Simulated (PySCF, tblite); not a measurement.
# CH5P: changes of charge

Wanted: changes of charge for CH5P (`C=[PH3]`).

Programs: tblite 0.8.0 and PySCF 2.14.0, with routines of our own; each step states its level. All values are computed. Atoms count from 0.

### Step 1. The starting structure

7 atoms, charge 0, multiplicity 1; geometry from: start built from the parent or by distance geometry.

### Step 2. Geometry optimisation with GFN2-xTB

What the job is given:

```
{"job": {"kind": "relax", "xc": "GFN2-xTB", "basis": "xTB"}, "charge": 0, "multiplicity": 1}
C      0.985700    -0.096200    -0.001900
P     -0.665400     0.109200    -0.017100
H      1.672700     0.738600    -0.005800
H      1.315400    -1.117700    -0.005600
H     -1.167200    -0.357500     1.237300
H     -0.931700     1.452100    -0.252400
H     -1.202800    -0.718700    -1.008700
```

Command:

```console
$ OMP_NUM_THREADS=1 python redox_run.py task.json out
```

One launch serves the whole session: the jobs run in the order shown.

The log of the run:

```text
step      E/eV     max force
  0    -193.21194    2.481
  1    -193.32598    1.369
  2    -193.46200    1.400
  3    -193.56434    1.526
  4    -193.67854    1.005
  5    -193.71543    0.656
  6    -193.73963    0.610
  7    -193.76980    0.839
  8    -193.81222    1.038
  9    -193.85159    0.788
 10    -193.89414    0.464
 11    -193.90105    0.363
 12    -193.91142    0.277
 13    -193.92886    0.261
 14    -193.93164    0.193
 15    -193.93534    0.164
 16    -193.93823    0.193
 17    -193.94308    0.260
 18    -193.94816    0.300
 19    -193.95318    0.235
 20    -193.95672    0.148
 21    -193.95897    0.170
 22    -193.96035    0.139
 23    -193.96140    0.113
 24    -193.96248    0.120
 25    -193.96375    0.099
 26    -193.96478    0.091
 27    -193.96533    0.052
 28    -193.96564    0.060
 29    -193.96600    0.067
 30    -193.96654    0.072
 31    -193.96705    0.066
 32    -193.96730    0.032
 33    -193.96738    0.022
 34    -193.96742    0.023
 35    -193.96748    0.022
 36    -193.96751    0.013
 37    -193.96752    0.004
```

The steps of the relaxation: (not every step is listed)

```tsv
step	energy from step 0 (eV)	largest force (eV/Å)
0	0.0000	2.4808
1	-0.1140	1.3686
2	-0.2501	1.4001
3	-0.3524	1.5263
4	-0.4666	1.0045
5	-0.5035	0.6562
6	-0.5277	0.6095
7	-0.5579	0.8390
8	-0.6003	1.0377
10	-0.6822	0.4640
12	-0.6995	0.2768
14	-0.7197	0.1934
16	-0.7263	0.1926
18	-0.7362	0.2998
20	-0.7448	0.1476
22	-0.7484	0.1387
24	-0.7505	0.1199
26	-0.7528	0.0908
28	-0.7537	0.0605
30	-0.7546	0.0717
32	-0.7554	0.0323
33	-0.7554	0.0220
34	-0.7555	0.0231
35	-0.7555	0.0220
36	-0.7556	0.0125
37	-0.7556	0.0041
```

Distances of close pairs at the start and the end, largest changes first:

```tsv
bond	before (Å)	after (Å)	change (Å)
C0–P1	1.664	1.692	+0.029
P1–H6	1.399	1.380	-0.019
C0–H3	1.073	1.088	+0.015
P1–H5	1.389	1.380	-0.009
C0–H2	1.081	1.088	+0.007
P1–H4	1.429	1.427	-0.003
```

The final coordinates are the input of the step that follows.

### Step 3. Harmonic vibrations with GFN2-xTB

What the job is given:

```
{"job": {"kind": "ir", "xc": "GFN2-xTB", "basis": "xTB"}, "charge": 0, "multiplicity": 1}
C      1.103499    -0.058413    -0.300208
P     -0.549552     0.055691     0.044207
H      1.672150     0.651728     0.296641
H      1.459709    -1.076327    -0.155696
H     -1.407601    -0.133599     1.168146
H     -1.008235     1.315302    -0.282971
H     -1.263303    -0.744573    -0.824274
```

The log of the run:

```text
mode    cm-1     km/mol
  1     407.6     18.40
  2     603.1      3.03
  3     613.9     17.95
  4     767.4     81.80
  5     939.4      9.66
  6     966.1      0.50
  7    1018.2     31.25
  8    1147.9      6.86
  9    1154.2    221.91
 10    1377.8      4.08
 11    2052.9    303.86
 12    2394.5    108.31
 13    2427.7    119.09
 14    2968.4     15.31
 15    2980.9     29.92
ZPE 130.514  H(298)-E 142.723  G(298)-E 67.047 kJ/mol  S 253.82 J/(mol K)
```

Which atoms move in the most intense modes:

```tsv
cm⁻¹	km/mol	atoms
408	18.4	H2 32 %, H3 32 %, H6 15 %, H5 15 %
767	81.8	H3 33 %, H2 33 %, C0 26 %
1018	31.2	C0 28 %, H5 24 %, H6 24 %, P1 17 %
1154	221.9	H4 37 %, H6 24 %, H5 22 %, P1 11 %
2053	303.9	H4 96 %
2394	108.3	H6 49 %, H5 48 %
2428	119.1	H5 49 %, H6 48 %
2981	29.9	H3 45 %, H2 45 %
```

### Step 4. Optimising the geometry at PBE0-D3(BJ)/ma-def2-SVP

Settings changed since step 3:

```diff
@@ -1,2 +1,2 @@
-{"job": {"kind": "ir", "xc": "GFN2-xTB", "basis": "xTB"}, "charge": 0, "multiplicity": 1}
+{"job": {"xc": "PBE0", "basis": "ma-def2-SVP", "d3": "d3bj", "grid": 1, "kind": "geom"}, "charge": 0, "multiplicity": 1}
 C      1.103499    -0.058413    -0.300208
```

The log of the run:

```text
step   0  E = -382.05611314  max force = 0.016470
step   1  E = -382.06055319  max force = 0.004235
step   2  E = -382.06094105  max force = 0.002973
step   3  E = -382.06113383  max force = 0.000937
step   4  E = -382.06115364  max force = 0.000332
step   5  E = -382.06115561  max force = 0.000025
optimisation converged
```

Wall time 9.4 s (1 thread of Arm Neoverse N1, shared host).

The steps of the relaxation:

```tsv
step	energy from step 0 (eV)	largest force component (eV/Å)
0	0.0000	0.8469
1	-0.1208	0.2178
2	-0.1314	0.1529
3	-0.1366	0.0482
4	-0.1372	0.0171
5	-0.1372	0.0013
```

Distances of close pairs at the start and the end, largest changes first:

```tsv
bond	before (Å)	after (Å)	change (Å)
P1–H5	1.380	1.417	+0.037
P1–H6	1.380	1.417	+0.037
P1–H4	1.427	1.454	+0.027
C0–P1	1.692	1.675	-0.017
C0–H2	1.088	1.093	+0.005
C0–H3	1.088	1.093	+0.005
```

The end geometry stands in the next job.

```tsv
at the end point	value
point group (found at 0.08 Å tolerance)	Cs
rotational constants (GHz, main isotopes)	76.275, 13.853, 13.139
dipole moment (D)	2.47
```

### Step 5. Harmonic vibrations (CH5P): PBE0-D3(BJ)/ma-def2-SVP

What the job is given:

```
{"job": {"xc": "PBE0", "basis": "ma-def2-SVP", "d3": "d3bj", "grid": 2, "kind": "hessian"}, "charge": 0, "multiplicity": 1}
C      1.087114    -0.107405    -0.142843
P     -0.571695     0.075429     0.000861
H      1.719918     0.669836     0.292225
H      1.483346    -1.125287    -0.168575
H     -1.409668    -0.114901     1.173409
H     -1.002644     1.385835    -0.323308
H     -1.289438    -0.772712    -0.878596
```

The log of the run:

```text
coarse grid: 5816 points
cycle   1  E = -381.9578391306  dE =  1.026e-01  |g| = 4.465e-01  |ddm| = 2.338e+00
cycle   2  E = -381.8495134816  dE =  1.083e-01  |g| = 7.172e-01  |ddm| = 1.607e+00
cycle   3  E = -382.0175852555  dE = -1.681e-01  |g| = 2.781e-02  |ddm| = 1.141e+00
cycle   4  E = -382.0178647806  dE = -2.795e-04  |g| = 8.742e-03  |ddm| = 6.799e-02
cycle   5  E = -382.0178929805  dE = -2.820e-05  |g| = 2.285e-03  |ddm| = 1.834e-02
cycle   6  E = -382.0178945072  dE = -1.527e-06  |g| = 2.006e-04  |ddm| = 3.798e-03
final grid: 50000 points
cycle   7  E = -382.0611513824  dE = -4.816e-06  |g| = 5.028e-03  |ddm| = 2.506e-02
cycle   8  E = -382.0611420079  dE =  9.374e-06  |g| = 7.534e-03  |ddm| = 1.394e-02
cycle   9  E = -382.0611584267  dE = -1.642e-05  |g| = 3.464e-04  |ddm| = 9.158e-03
cycle  10  E = -382.0611584699  dE = -4.328e-08  |g| = 5.952e-05  |ddm| = 6.928e-04
cycle  11  E = -382.0611584710  dE = -1.010e-09  |g| = 2.203e-05  |ddm| = 1.171e-04
cycle  12  E = -382.0611584711  dE = -1.722e-10  |g| = 1.924e-06  |ddm| = 5.974e-05
cycle  13  E = -382.0611584711  dE = -1.137e-13  |g| = 5.171e-07  |ddm| = 4.608e-06
converged SCF energy = -382.0611584711

mode    cm-1
  1     278.7
  2     456.7
  3     665.9
  4     722.9
  5     949.1
  6     958.3
  7     991.0
  8    1168.6
  9    1182.2
 10    1351.8
 11    2178.4
 12    2456.0
 13    2477.9
 14    3179.4
 15    3294.2
ZPE 133.450  H(298)-E 146.278  G(298)-E 69.405 kJ/mol  S 257.83 J/(mol K)
```

It took 41 s on 1 thread of Arm Neoverse N1, shared host; peak memory 0.87 GiB.

Zero-point energy 133.45 kJ/mol (xTB gave 130.51).

### Step 6. Single point (CH5P): wB97X-D3(BJ)/ma-def2-TZVP

Geometry: PBE0-D3(BJ)/ma-def2-SVP.

Settings changed since step 5:

```diff
@@ -1,2 +1,2 @@
-{"job": {"xc": "PBE0", "basis": "ma-def2-SVP", "d3": "d3bj", "grid": 2, "kind": "hessian"}, "charge": 0, "multiplicity": 1}
+{"job": {"kind": "sp", "xc": "wB97X", "basis": "ma-def2-TZVP", "d3": "d3bj", "grid": 2}, "charge": 0, "multiplicity": 1}
 C      1.087114    -0.107405    -0.142843
```

The log of the run:

```text
coarse grid: 5816 points
cycle   1  E = -382.4117497048  dE =  8.957e-02  |g| = 3.919e-01  |ddm| = 1.749e+00
cycle   2  E = -382.4274096725  dE = -1.566e-02  |g| = 3.427e-01  |ddm| = 5.916e-01
cycle   3  E = -382.4575450447  dE = -3.014e-02  |g| = 2.597e-02  |ddm| = 2.725e-01
cycle   4  E = -382.4578935235  dE = -3.485e-04  |g| = 8.602e-03  |ddm| = 4.073e-02
cycle   5  E = -382.4579251628  dE = -3.164e-05  |g| = 2.519e-03  |ddm| = 1.381e-02
cycle   6  E = -382.4579283966  dE = -3.234e-06  |g| = 6.251e-04  |ddm| = 5.361e-03
final grid: 50000 points
cycle   7  E = -382.4562142187  dE = -1.303e-05  |g| = 1.829e-03  |ddm| = 1.643e-02
cycle   8  E = -382.4562146623  dE = -4.436e-07  |g| = 1.392e-03  |ddm| = 2.107e-03
cycle   9  E = -382.4562150712  dE = -4.089e-07  |g| = 1.546e-04  |ddm| = 1.074e-03
cycle  10  E = -382.4562150830  dE = -1.180e-08  |g| = 8.852e-05  |ddm| = 2.846e-04
cycle  11  E = -382.4562150859  dE = -2.870e-09  |g| = 1.868e-05  |ddm| = 1.214e-04
converged SCF energy = -382.4562150859
```

Wall time 2.9 s (1 thread of Arm Neoverse N1, shared host).

### Step 7. Single point (CH₅P+ (doublet)): wB97X-D3(BJ)/ma-def2-TZVP

Geometry: PBE0-D3(BJ)/ma-def2-SVP, that of another charge or spin state.

Settings changed since step 6:

```diff
@@ -1,2 +1,2 @@
-{"job": {"kind": "sp", "xc": "wB97X", "basis": "ma-def2-TZVP", "d3": "d3bj", "grid": 2}, "charge": 0, "multiplicity": 1}
+{"job": {"kind": "sp", "xc": "wB97X", "basis": "ma-def2-TZVP", "d3": "d3bj", "grid": 2}, "charge": 1, "multiplicity": 2}
 C      1.087114    -0.107405    -0.142843
```

The log of the run:

```text
final grid: 50000 points
cycle   1  E = -382.1532861773  dE = -3.364e-02  |g| = 2.007e-01  |ddm| = 3.653e-01
cycle   2  E = -382.1645478141  dE = -1.126e-02  |g| = 1.311e-01  |ddm| = 1.955e-01
cycle   3  E = -382.1733757038  dE = -8.828e-03  |g| = 9.084e-03  |ddm| = 8.321e-02
cycle   4  E = -382.1735173916  dE = -1.417e-04  |g| = 4.226e-03  |ddm| = 1.494e-02
cycle   5  E = -382.1735448437  dE = -2.745e-05  |g| = 1.357e-03  |ddm| = 6.425e-03
cycle   6  E = -382.1735497495  dE = -4.906e-06  |g| = 4.330e-04  |ddm| = 3.208e-03
cycle   7  E = -382.1735502283  dE = -4.787e-07  |g| = 1.438e-04  |ddm| = 1.091e-03
cycle   8  E = -382.1735502813  dE = -5.303e-08  |g| = 3.748e-05  |ddm| = 4.015e-04
cycle   9  E = -382.1735502848  dE = -3.453e-09  |g| = 9.838e-06  |ddm| = 1.057e-04
converged SCF energy = -382.1735502848
```

Wall time 5.3 s (1 thread of Arm Neoverse N1, shared host).

### Step 8. Geometry optimisation with GFN2-xTB

This step treats CH5P+ (doublet), labelled `[CH2][PH3+]` (the label fixes atoms and charge, not where charge and spin sit).

What the job is given:

```
{"job": {"kind": "relax", "xc": "GFN2-xTB", "basis": "xTB"}, "charge": 1, "multiplicity": 2}
C      1.103400    -0.113500    -0.148100
P     -0.582400     0.084100    -0.022200
H      1.737400     0.662200     0.295400
H      1.480900    -1.110700    -0.189200
H     -1.412900    -0.118700     1.184700
H     -1.013600     1.384100    -0.332100
H     -1.289000    -0.766900    -0.889600
```

The log of the run:

```text
step      E/eV     max force
  0    -181.02613    2.897
  1    -181.14434    1.078
  2    -181.19721    1.028
  3    -181.22676    0.701
  4    -181.25380    0.533
  5    -181.27294    0.405
  6    -181.27877    0.188
  7    -181.28028    0.134
  8    -181.28139    0.113
  9    -181.28212    0.077
 10    -181.28251    0.057
 11    -181.28286    0.065
 12    -181.28315    0.065
 13    -181.28332    0.036
 14    -181.28340    0.023
 15    -181.28346    0.025
 16    -181.28355    0.038
 17    -181.28363    0.031
 18    -181.28366    0.016
 19    -181.28367    0.012
 20    -181.28369    0.014
 21    -181.28370    0.015
 22    -181.28371    0.010
 23    -181.28372    0.002
```

Along the way:

```tsv
step	energy from step 0 (eV)	largest force (eV/Å)
0	0.0000	2.8973
1	-0.1182	1.0783
2	-0.1711	1.0278
3	-0.2006	0.7015
4	-0.2277	0.5330
5	-0.2468	0.4049
6	-0.2526	0.1880
7	-0.2542	0.1336
8	-0.2553	0.1128
9	-0.2560	0.0772
10	-0.2564	0.0569
11	-0.2567	0.0645
12	-0.2570	0.0651
13	-0.2572	0.0356
14	-0.2573	0.0230
15	-0.2573	0.0255
16	-0.2574	0.0375
17	-0.2575	0.0306
18	-0.2575	0.0164
19	-0.2575	0.0119
20	-0.2576	0.0139
21	-0.2576	0.0154
22	-0.2576	0.0104
23	-0.2576	0.0024
```

Close pairs (by a distance rule), those that changed most:

```tsv
bond	before (Å)	after (Å)	change (Å)
P1–H4	1.479	1.388	-0.091
C0–P1	1.702	1.738	+0.036
P1–H6	1.406	1.377	-0.029
P1–H5	1.404	1.377	-0.027
C0–H2	1.096	1.081	-0.014
C0–H3	1.067	1.081	+0.014
```

The next job starts from the end point, and lists it.

### Step 9. Infrared spectrum with GFN2-xTB

What the job is given:

```
{"job": {"kind": "ir", "xc": "GFN2-xTB", "basis": "xTB"}, "charge": 1, "multiplicity": 2}
C      1.049780    -0.137694    -0.008150
P     -0.671489     0.098363    -0.037124
H      1.718815     0.666678     0.264644
H      1.483918    -1.105883    -0.215568
H     -1.279457    -0.136948     1.187855
H     -0.996548     1.395023    -0.367592
H     -1.281419    -0.758934    -0.925047
```

The log of the run:

```text
mode    cm-1     km/mol
  1      58.4      0.44
  2     577.0      0.70
  3     591.6      8.54
  4     609.6     85.44
  5     853.0     16.20
  6     885.7      2.06
  7     925.6     24.83
  8     965.9      5.69
  9     995.4      0.81
 10    1287.2     19.67
 11    2290.5      0.50
 12    2387.6      2.36
 13    2440.3      5.04
 14    3041.6     73.97
 15    3082.7     36.49
ZPE 125.561  H(298)-E 139.604  G(298)-E 58.178 kJ/mol  S 273.10 J/(mol K)
```

The strongest bands and the atoms that carry them (share of the mass-weighted mode):

```tsv
cm⁻¹	km/mol	atoms
592	8.5	H4 43 %, H5 14 %, H6 14 %, H3 12 %
610	85.4	H2 28 %, H3 27 %, C0 27 %
853	16.2	H3 29 %, H2 28 %, C0 18 %
926	24.8	H4 32 %, H5 27 %, H6 27 %, P1 11 %
966	5.7	H6 41 %, H5 39 %
1287	19.7	H3 44 %, H2 44 %, C0 12 %
3042	74.0	H2 49 %, H3 47 %
3083	36.5	H3 46 %, H2 44 %, C0 10 %
```

### Step 10. Geometry optimisation at PBE0-D3(BJ)/ma-def2-SVP

This step treats CH₅P+ (doublet), labelled `[CH2][PH3+]` (the label fixes atoms and charge, not where charge and spin sit).

Settings changed since step 9:

```diff
@@ -1,2 +1,2 @@
-{"job": {"kind": "ir", "xc": "GFN2-xTB", "basis": "xTB"}, "charge": 1, "multiplicity": 2}
+{"job": {"xc": "PBE0", "basis": "ma-def2-SVP", "d3": "d3bj", "grid": 1, "kind": "geom"}, "charge": 1, "multiplicity": 2}
 C      1.049780    -0.137694    -0.008150
```

The log of the run:

```text
step   0  E = -381.79571475  max force = 0.014953
step   1  E = -381.79762307  max force = 0.005073
step   2  E = -381.79769750  max force = 0.000395
step   3  E = -381.79769799  max force = 0.000035
optimisation converged
```

Wall time 9.2 s (1 thread of Arm Neoverse N1, shared host).

Relaxation path:

```tsv
step	energy from step 0 (eV)	largest force component (eV/Å)
0	0.0000	0.7689
1	-0.0519	0.2609
2	-0.0540	0.0203
3	-0.0540	0.0018
```

Close pairs (by a distance rule), those that changed most:

```tsv
bond	before (Å)	after (Å)	change (Å)
P1–H6	1.377	1.410	+0.034
P1–H5	1.377	1.410	+0.033
P1–H4	1.388	1.417	+0.029
C0–P1	1.738	1.760	+0.023
C0–H3	1.081	1.095	+0.014
C0–H2	1.081	1.095	+0.013
```

The final coordinates are the input of the step that follows.

```tsv
at the end point	value
point group (found at 0.08 Å tolerance)	Cs
rotational constants (GHz, main isotopes)	72.219, 12.910, 12.321
⟨S²⟩	0.754
```

### Step 11. Harmonic vibrations (CH₅P+ (doublet), [CH2][PH3+]): PBE0-D3(BJ)/ma-def2-SVP

What the job is given:

```
{"job": {"xc": "PBE0", "basis": "ma-def2-SVP", "d3": "d3bj", "grid": 2, "kind": "hessian"}, "charge": 1, "multiplicity": 2}
C      1.070378    -0.138552    -0.003308
P     -0.673848     0.096172    -0.033890
H      1.728493     0.689894     0.277663
H      1.492394    -1.126650    -0.212922
H     -1.292024    -0.146182     1.217574
H     -1.008856     1.419077    -0.390011
H     -1.293393    -0.772434    -0.956142
```

The log of the run:

```text
coarse grid: 5816 points
cycle   1  E = -381.7340627407  dE =  2.533e-01  |g| = 1.562e-01  |ddm| = 1.607e+00
cycle   2  E = -381.7471784751  dE = -1.312e-02  |g| = 1.062e-01  |ddm| = 3.584e-01
cycle   3  E = -381.7542444765  dE = -7.066e-03  |g| = 1.864e-02  |ddm| = 1.724e-01
cycle   4  E = -381.7544485984  dE = -2.041e-04  |g| = 8.769e-03  |ddm| = 2.676e-02
cycle   5  E = -381.7544986327  dE = -5.003e-05  |g| = 2.537e-03  |ddm| = 1.154e-02
cycle   6  E = -381.7545047532  dE = -6.121e-06  |g| = 6.620e-04  |ddm| = 4.059e-03
final grid: 50000 points
cycle   7  E = -381.7976969139  dE = -8.318e-06  |g| = 2.227e-03  |ddm| = 1.411e-02
cycle   8  E = -381.7976970682  dE = -1.543e-07  |g| = 2.202e-03  |ddm| = 4.585e-03
cycle   9  E = -381.7976997751  dE = -2.707e-06  |g| = 1.646e-04  |ddm| = 2.379e-03
cycle  10  E = -381.7976997958  dE = -2.074e-08  |g| = 6.225e-05  |ddm| = 2.674e-04
cycle  11  E = -381.7976998002  dE = -4.361e-09  |g| = 1.716e-05  |ddm| = 1.195e-04
cycle  12  E = -381.7976998005  dE = -3.532e-10  |g| = 3.125e-06  |ddm| = 3.856e-05
cycle  13  E = -381.7976998005  dE = -9.663e-12  |g| = 4.594e-07  |ddm| = 7.843e-06
converged SCF energy = -381.7976998005

mode    cm-1
  1      60.6
  2     574.4
  3     603.0
  4     690.7
  5     836.8
  6     932.1
  7    1029.6
  8    1061.5
  9    1086.8
 10    1359.7
 11    2474.1
 12    2523.4
 13    2546.9
 14    3169.2
 15    3308.5
ZPE 133.129  H(298)-E 146.918  G(298)-E 65.728 kJ/mol  S 272.31 J/(mol K)
```

Wall time 79 s (1 thread of Arm Neoverse N1, shared host); peak memory 0.94 GiB.

Zero-point energy 133.13 kJ/mol (xTB gave 125.56).

### Step 12. Single point (CH5P): wB97X-D3(BJ)/ma-def2-TZVP

Geometry: PBE0-D3(BJ)/ma-def2-SVP, that of another charge or spin state.

Settings changed since step 11:

```diff
@@ -1,2 +1,2 @@
-{"job": {"xc": "PBE0", "basis": "ma-def2-SVP", "d3": "d3bj", "grid": 2, "kind": "hessian"}, "charge": 1, "multiplicity": 2}
+{"job": {"kind": "sp", "xc": "wB97X", "basis": "ma-def2-TZVP", "d3": "d3bj", "grid": 2}, "charge": 0, "multiplicity": 1}
 C      1.070378    -0.138552    -0.003308
```

The log of the run:

```text
coarse grid: 5816 points
cycle   1  E = -382.3852977690  dE =  2.503e-02  |g| = 4.356e-01  |ddm| = 1.747e+00
cycle   2  E = -382.4028541953  dE = -1.756e-02  |g| = 3.968e-01  |ddm| = 6.817e-01
cycle   3  E = -382.4442622448  dE = -4.141e-02  |g| = 2.571e-02  |ddm| = 3.114e-01
cycle   4  E = -382.4446324256  dE = -3.702e-04  |g| = 9.691e-03  |ddm| = 4.265e-02
cycle   5  E = -382.4446704955  dE = -3.807e-05  |g| = 2.710e-03  |ddm| = 1.359e-02
cycle   6  E = -382.4446750565  dE = -4.561e-06  |g| = 7.270e-04  |ddm| = 5.945e-03
final grid: 50000 points
cycle   7  E = -382.4430687817  dE = -1.210e-05  |g| = 1.701e-03  |ddm| = 1.417e-02
cycle   8  E = -382.4430691567  dE = -3.750e-07  |g| = 1.322e-03  |ddm| = 1.991e-03
cycle   9  E = -382.4430695412  dE = -3.845e-07  |g| = 1.534e-04  |ddm| = 1.010e-03
cycle  10  E = -382.4430695520  dE = -1.074e-08  |g| = 7.688e-05  |ddm| = 2.934e-04
cycle  11  E = -382.4430695542  dE = -2.198e-09  |g| = 1.477e-05  |ddm| = 9.658e-05
converged SCF energy = -382.4430695542
```

It took 2.9 s on 1 thread of Arm Neoverse N1, shared host.

### Step 13. Single point (CH₅P+ (doublet), [CH2][PH3+]): wB97X-D3(BJ)/ma-def2-TZVP

Geometry: PBE0-D3(BJ)/ma-def2-SVP.

Settings changed since step 12:

```diff
@@ -1,2 +1,2 @@
-{"job": {"kind": "sp", "xc": "wB97X", "basis": "ma-def2-TZVP", "d3": "d3bj", "grid": 2}, "charge": 0, "multiplicity": 1}
+{"job": {"kind": "sp", "xc": "wB97X", "basis": "ma-def2-TZVP", "d3": "d3bj", "grid": 2}, "charge": 1, "multiplicity": 2}
 C      1.070378    -0.138552    -0.003308
```

The log of the run:

```text
final grid: 50000 points
cycle   1  E = -382.1662610222  dE = -3.610e-02  |g| = 2.061e-01  |ddm| = 3.747e-01
cycle   2  E = -382.1782015334  dE = -1.194e-02  |g| = 1.314e-01  |ddm| = 1.968e-01
cycle   3  E = -382.1871186357  dE = -8.917e-03  |g| = 9.109e-03  |ddm| = 8.317e-02
cycle   4  E = -382.1872343570  dE = -1.157e-04  |g| = 4.172e-03  |ddm| = 1.430e-02
cycle   5  E = -382.1872588278  dE = -2.447e-05  |g| = 1.184e-03  |ddm| = 6.959e-03
cycle   6  E = -382.1872621961  dE = -3.368e-06  |g| = 2.964e-04  |ddm| = 3.184e-03
cycle   7  E = -382.1872623648  dE = -1.687e-07  |g| = 8.172e-05  |ddm| = 7.356e-04
cycle   8  E = -382.1872623770  dE = -1.219e-08  |g| = 2.037e-05  |ddm| = 1.845e-04
cycle   9  E = -382.1872623778  dE = -8.200e-10  |g| = 4.814e-06  |ddm| = 5.533e-05
converged SCF energy = -382.1872623778
```

Run time: 5.5 s. Hardware: 1 thread of Arm Neoverse N1, shared host.

### Step 14. Single point (CH₅P− (doublet)): wB97X-D3(BJ)/ma-def2-TZVP

Geometry: PBE0-D3(BJ)/ma-def2-SVP, that of another charge or spin state.

What the job is given:

```
{"job": {"kind": "sp", "xc": "wB97X", "basis": "ma-def2-TZVP", "d3": "d3bj", "grid": 2}, "charge": -1, "multiplicity": 2}
C      1.087114    -0.107405    -0.142843
P     -0.571695     0.075429     0.000861
H      1.719918     0.669836     0.292225
H      1.483346    -1.125287    -0.168575
H     -1.409668    -0.114901     1.173409
H     -1.002644     1.385835    -0.323308
H     -1.289438    -0.772712    -0.878596
```

The log of the run:

```text
final grid: 50000 points
cycle   1  E = -382.4314115907  dE = -3.237e-03  |g| = 2.615e-02  |ddm| = 8.326e+00
cycle   2  E = -382.4318490521  dE = -4.375e-04  |g| = 1.902e-02  |ddm| = 2.272e+00
cycle   3  E = -382.4320755837  dE = -2.265e-04  |g| = 3.790e-03  |ddm| = 2.922e-01
cycle   4  E = -382.4321407693  dE = -6.519e-05  |g| = 2.298e-03  |ddm| = 6.657e-01
cycle   5  E = -382.4321878378  dE = -4.707e-05  |g| = 1.309e-03  |ddm| = 8.931e-01
cycle   6  E = -382.4322074193  dE = -1.958e-05  |g| = 6.686e-04  |ddm| = 6.957e-01
cycle   7  E = -382.4322155314  dE = -8.112e-06  |g| = 2.322e-04  |ddm| = 6.019e-01
cycle   8  E = -382.4322162945  dE = -7.631e-07  |g| = 6.957e-05  |ddm| = 1.699e-01
cycle   9  E = -382.4322163308  dE = -3.629e-08  |g| = 2.763e-05  |ddm| = 1.856e-02
cycle  10  E = -382.4322163380  dE = -7.177e-09  |g| = 1.577e-05  |ddm| = 8.419e-03
converged SCF energy = -382.4322163380
```

It took 6.1 s on 1 thread of Arm Neoverse N1, shared host.

(Continued in part 2 of 4.)
